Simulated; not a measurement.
Rock-salt MgSe was calculated with B3LYP (VWN-RPA form) (plane waves, PAW).

Numerical settings: plane-wave cutoff 460 eV, 8×8×8 k mesh, Fermi–Dirac smearing 0.01 eV, scalar-relativistic PAW data made under PBE.

Cell (relaxed at this level):

```cif
data_MgSe
_chemical_formula_sum 'Mg1 Se1'
_space_group_name_H-M_alt 'P 1'
_space_group_IT_number 1
_cell_length_a 3.90750
_cell_length_b 3.90750
_cell_length_c 3.90750
_cell_angle_alpha 60.000
_cell_angle_beta 60.000
_cell_angle_gamma 60.000
loop_
_space_group_symop_operation_xyz
  'x, y, z'
loop_
_atom_site_label
_atom_site_type_symbol
_atom_site_fract_x
_atom_site_fract_y
_atom_site_fract_z
_atom_site_occupancy
Mg1 Mg 0.00000 0.00000 0.00000 1
Se1 Se 0.50000 0.50000 0.50000 1
```

**Question.** Predict the smallest direct gap on the k points sampled, band gap, bulk modulus and pressure derivative B′ of the bulk modulus.

**Answer.** 
* **smallest direct gap on the k points sampled**: 3.76 eV
* **band gap**: 3.03 eV (on the SCF k mesh) (indirect)
* **bulk modulus**: 61.1 GPa
* **pressure derivative B′ of the bulk modulus**: 4.1

Spin–orbit coupling is not included.

The program is a first-principles code.
